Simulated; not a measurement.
Input for the program: R-CCSD(T)/aug-cc-pVDZ on H2O (SMILES O) with ghost functions, monomers drawn apart or pushed together.

Input:
```yaml
crystal:
  periodic: [false, false, false]
  atoms:
    - {symbol: O, position_ang: [-0.21921492, 0.30778628, 0.17249084]}
    - {symbol: H, position_ang: [0.30394542, 0.10224478, 0.96662942]}
    - {symbol: H, position_ang: [0.12508768, -0.26414696, -0.51973432]}
basis:
  gaussian:
    orbitals: aug-cc-pVDZ
    ghost_atoms:
      - {symbol: C, position_ang: [-1.29861768, 0.39540749, 3.79835184]}
      - {symbol: C, position_ang: [-0.26433032, -0.71108678, 3.71686006]}
      - {symbol: O, position_ang: [0.91324046, -0.31396600, 2.99712456]}
      - {symbol: H, position_ang: [-2.18966236, 0.04321339, 4.32284350]}
      - {symbol: H, position_ang: [-1.58814075, 0.72216703, 2.79929436]}
      - {symbol: H, position_ang: [-0.90920882, 1.25619003, 4.34922153]}
      - {symbol: H, position_ang: [0.01758270, -1.06163625, 4.71531648]}
      - {symbol: H, position_ang: [-0.65664517, -1.56383659, 3.16306097]}
      - {symbol: H, position_ang: [1.29259593, 0.45984112, 3.42910152]}
magnetization: {spin_polarized: false}
correlation: {method: ccsd_t, electrons: outside_noble_gas}
scf: {lower_state_search: off}
```

The head of its log:

```
WARN dft: RAYON_NUM_THREADS=1 ignored (pool sized by the plan → 1); use --threads N
Functional definition: HF
these checks for a lower state are left out or cut short: stability, starts, cluster_reference, orbital_swaps, neighbouring_geometries, increment
integrals: 0.46 GiB planned
1265 factors; integrals over basis functions are off by at most 1.1e-3 eV
mean field: 0.31 GiB planned
mean field evaluation 1: about -2067.3057 eV, gradient 3.3e1 eV
mean field evaluation 2: about -2067.3052 eV, gradient 3.3e1 eV
mean field evaluation 4: about -2069.1687 eV, gradient 1.5e0 eV
mean field evaluation 8: about -2069.1765 eV, gradient 6.1e-4 eV
mean field -2069.17650900 eV, -76.0408341674 hartree, gradient 2.2e-6 eV, S^2 0.000000; 0 other end points of the search recorded, 0 dependent functions left out
1 core orbitals not correlated
reference -2069.17650900 eV, -76.0408341674 hartree; 4, 4 occupied and 159, 159 virtual orbitals, 1265 factors
```

Problem. Give the final energy of this run.

Solution. -76.2745 hartree (reference determinant -76.0408, T1 diagnostic 0.012).
